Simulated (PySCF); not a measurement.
Stepwise substitution at one centre (B Cl-I). All species are isolated molecules in the gas phase. Strings in code marks are SMILES.

The dipole moment from two functionals at the same geometries (CAM-B3LYP-D3(BJ)/def2-TZVP), both in PySCF: PBE-D3(BJ)/def2-TZVP and TPSSh-D3(BJ)/def2-TZVP. 

```json
[
 {"species": "0 of 3 Cl replaced by I (`ClB(Cl)Cl`)", "PBE-D3(BJ)/def2-TZVP (D)": "0.00"},
 {"species": "1 of 3 Cl replaced by I", "PBE-D3(BJ)/def2-TZVP (D)": "0.09"},
 {"species": "2 of 3 Cl replaced by I (`ClB(I)I`)", "PBE-D3(BJ)/def2-TZVP (D)": "0.11"},
 {"species": "3 of 3 Cl replaced by I (`IB(I)I`)", "PBE-D3(BJ)/def2-TZVP (D)": "0.00"}
]
```

Task: What does TPSSh-D3(BJ)/def2-TZVP give for each?

Result: 
- 0 of 3 Cl replaced by I (`ClB(Cl)Cl`): 0.00
- 1 of 3 Cl replaced by I: 0.08
- 2 of 3 Cl replaced by I (`ClB(I)I`): 0.10
- 3 of 3 Cl replaced by I (`IB(I)I`): 0.00
Over these rows, drawn at random from the members with no instability flagged (it was tested for open shells, ions and some series alone), PBE minus TPSSh-D3(BJ): mean 0.00 D, from 0.00 D to +0.01 D.
